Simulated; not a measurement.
We consider rock-salt SrTe, described by PBE (plane waves, PAW).

Run with plane-wave cutoff 520 eV, 10×10×10 k mesh, scalar-relativistic PAW data made under PBE.

The cell has the measured lattice: a = b = c = 6.640 Å, α = β = γ = 90.00°.

### Question
Predict the Voigt–Reuss–Hill bulk modulus, elastic constant C44, elastic constant C11 and elastic constant C12.

### Answer

- Voigt–Reuss–Hill bulk modulus: 37.4 GPa
- elastic constant C44: 14.7 GPa
- elastic constant C11: 88.1 GPa
- elastic constant C12: 12.1 GPa

Note: the cell isn't this level's own, so it is under some stress, which shifts stiffness and frequencies.

Elastic constants are with the ions relaxed.

Spin–orbit coupling is not included.

Computed values are for the static lattice.

It cost around 90 core-seconds (rough) of CPU time.
